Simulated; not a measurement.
in.yaml

```yaml
crystal:
  periodic: [false, false, false]
  atoms:
    - {symbol: Al, position_ang: [-0.011268, -0.120488, 1.085963]}
    - {symbol: B, position_ang: [-0.012102, 0.003013, -1.944398]}
    - {symbol: N, position_ang: [0.035862, 0.144307, -0.732195]}
    - {symbol: H, position_ang: [-0.066914, 1.187688, 1.960011]}
basis:
  gaussian: {orbitals: cc-pVDZ}
magnetization: {spin_polarized: true, initial_magnetization: 2}
hamiltonian: {xc: hf}
accuracy: high
output: {forces: true, orbitals: {seedname: orbitals}}
```

```sh
$ dft run in.yaml --threads 1 --pin off --events-out ev --progress --plain --max-ram 2393MiB
```

Log:

```
1069 factors; integrals over basis functions are off by at most 3.2e-9 eV
mean field evaluation 1: about -8745.6708 eV, gradient 2.9e1 eV
mean field evaluation 2: about -8745.7404 eV, gradient 2.9e1 eV
mean field evaluation 4: about -8750.3527 eV, gradient 3.6e0 eV
mean field evaluation 8: about -8750.6884 eV, gradient 6.9e-1 eV
mean field evaluation 16: about -8750.7190 eV, gradient 2.5e-8 eV
mean field -8750.71903630 eV, -321.5829931336 hartree, gradient 1.0e-7 eV, S^2 2.067602; 0 other end points of the search recorded, 0 dependent functions left out
the calculation of the forces begins
reference -8750.71903630 eV, -321.5829931336 hartree; 14, 12 occupied and 37, 39 virtual orbitals, 1069 factors
Total energy: -8750.71903630 eV, -321.5829931336 hartree
Atom 0 at    -0.011268    -0.120488     1.085963 Å, force     0.041945     0.006675    -0.832738 eV/Å
Atom 1 at    -0.012102     0.003013    -1.944398 Å, force    -0.080707    -0.243420    -2.778505 eV/Å
Atom 2 at     0.035862     0.144307    -0.732195 Å, force     0.048110     0.034183     3.381740 eV/Å
Atom 3 at    -0.066914     1.187688     1.960011 Å, force    -0.009349     0.202562     0.229502 eV/Å
Dipole moment:    -0.013476    -0.174114    -0.020838 e Å
```

Forces (eV/Å):
```
Al   0.042  0.007 -0.833
B   -0.081 -0.243 -2.779
N    0.048  0.034  3.382
H   -0.009  0.203  0.230
```

Ran on 1 thread of AMD EPYC, shared host: 4.2 s wall, 0.12 GiB peak host memory.
